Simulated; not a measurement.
Input (wB97X-V/def2-TZVP):

Input:
```yaml
crystal:
  periodic: [false, false, false]
  atoms:
    - {symbol: C, position_ang: [0.00053452, 0.00126565, 0.33943617]}
    - {symbol: H, position_ang: [0.00225136, 0.00533085, 1.42969220]}
    - {symbol: F, position_ang: [0.00598628, 1.25541479, -0.13307438]}
    - {symbol: F, position_ang: [1.08434551, -0.63379114, -0.12772827]}
    - {symbol: F, position_ang: [-1.09093829, -0.62305973, -0.12434282]}
basis:
  gaussian:
    orbitals: def2-TZVP
hamiltonian:
  xc: {name: wB97X-V}
relax: {f_tol: 0.003, max_steps: 100}
```

End of the output:

```
mean field -9205.12807670 eV, -338.2822173588 hartree, gradient 2.3e-5 eV, S^2 0.000000; 0 other end points of the search recorded, 0 dependent functions left out
the calculation of the forces begins
reference -9205.12807570 eV, -338.2822173221 hartree; 17, 17 occupied and 113, 113 virtual orbitals, 692 factors
relax step   2: F+E_penalty+E_count = -9205.12807670 eV  Δ(F+E_penalty+E_count) = -6.676e-4 eV  max|allowed force component| = 7.806e-2 eV/Å  Δτ_max = 0.0023 Å  (32 SCF iters, accepted)
these checks for a lower state are left out or cut short: starts, cluster_reference, orbital_swaps, neighbouring_geometries, increment
integrals: 0.05 GiB planned
692 factors; their error is unknown
integrals: 0.09 GiB planned
153 factors; integrals over basis functions are off by at most 1.0e-6 eV
mean field: 0.53 GiB planned
mean field -9205.12818218 eV, -338.2822212352 hartree, gradient 2.3e-5 eV, S^2 0.000000; 0 other end points of the search recorded, 0 dependent functions left out
the calculation of the forces begins
reference -9205.12818118 eV, -338.2822211985 hartree; 17, 17 occupied and 113, 113 virtual orbitals, 692 factors
relax step   3: F+E_penalty+E_count = -9205.12818218 eV  Δ(F+E_penalty+E_count) = -1.055e-4 eV  max|allowed force component| = 1.276e-3 eV/Å  Δτ_max = 0.0010 Å  (32 SCF iters, accepted)
integrals: 0.05 GiB planned
692 factors; their error is unknown
integrals: 0.09 GiB planned
153 factors; integrals over basis functions are off by at most 1.0e-6 eV
mean field: 0.53 GiB planned
mean field evaluation 32: about -9205.1118 eV, gradient 3.2e-1 eV
mean field -9205.12818218 eV, -338.2822212352 hartree, gradient 2.3e-5 eV, S^2 0.000000; 1 other end points of the search recorded, 0 dependent functions left out
the calculation of the forces begins
reference -9205.12818118 eV, -338.2822211985 hartree; 17, 17 occupied and 113, 113 virtual orbitals, 692 factors
Total energy: -9205.12818118 eV, -338.2822211985 hartree
Atom 0 at     0.000534     0.001269     0.339256 Å, force    -0.000002     0.000031    -0.001276 eV/Å
Atom 1 at     0.002255     0.005336     1.432251 Å, force     0.000001    -0.000005     0.000907 eV/Å
Atom 2 at     0.005969     1.252260    -0.133858 Å, force     0.000002     0.000412     0.000123 eV/Å
Atom 3 at     1.081622    -0.632205    -0.128522 Å, force     0.000376    -0.000221     0.000122 eV/Å
Atom 4 at    -1.088202    -0.621500    -0.125145 Å, force    -0.000377    -0.000217     0.000123 eV/Å
Dipole moment:     0.000528     0.001259     0.335003 e Å
```
